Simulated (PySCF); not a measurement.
Species: C₃H₂FNO.
SMILES: `Fc1ccon1`

Computed with MP2 and CCSD/aug-cc-pVDZ in PySCF, restricted Hartree–Fock reference, frozen core, non-relativistic, gas phase, PBE0-D3(BJ)/def2-SVP geometry.

E(HF) = -343.48262 Eh.

(1) How large is the problem?

(2) What are the MP2 and CCSD correlation energies?

(3) What is the T1 diagnostic?

(4) How does correlation change the dipole moment?

Answers

(1) 156 basis functions and 44 electrons; 6 orbitals frozen, which leaves o = 16 correlated occupied and v = 134 virtual orbitals. That is o·v = 2144 singles and o·v(o·v + 1)/2 = 2299440 distinct closed-shell doubles amplitudes before symmetry; the costliest CCSD step grows as o²v⁴ = 8.3 × 10^10.

(2) MP2 -0.9608 Eh and CCSD -0.9760 Eh, which gives totals of -344.44342 and -344.45866 Eh. That is 0.830 eV for each correlated electron at CCSD (2563 kJ/mol in all, 0.283 % of the total energy); MP2 gives 98.4 % of the CCSD value.

(3) 0.0164, below the customary warning level of 0.02. It is the norm of the spatial-orbital singles amplitudes over the root of the number of correlated electrons, so the norm is 0.093.

(4) HF gives 3.85 D and CCSD (unrelaxed density) 3.39 D, a change of -0.46 D.

Connected triples and the basis-set limit are missing.

The PySCF run behind this (8 atoms in its input) took 9.1 min of wall time on one thread (processor not recorded).
